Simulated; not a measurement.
We consider 1T (CdI2-type) TiS₂, described by r²SCAN (PAW).

Numerical settings: plane-wave cutoff 560 eV, 18×18×10 k mesh (along the axes of the cell as run), Fermi–Dirac smearing 0.05 eV, no spin polarisation, scalar-relativistic PAW data made under PBE.

The cell is scaled about its equilibrium volume:

Shape and atoms are relaxed at each volume.

```tsv
V (Å³/atom)	P (GPa)	direct gap at Γ (eV)	smallest gap on the k mesh (eV)	c (Å)
19.384	1.02	0.620	0.152	5.774
19.787	0.44	0.628	0.187	5.867
20.191	0.01	0.636	0.218	5.964
20.595	-0.31	0.642	0.244	6.065
20.999	-0.51	0.646	0.264	6.173
```

The fundamental gap (0.22 eV at the equilibrium volume, on the SCF mesh) lies elsewhere than Γ–Γ.

Note: the cell comes from a level without a dispersion term, which matters for the spacing of layers, chains or molecules.
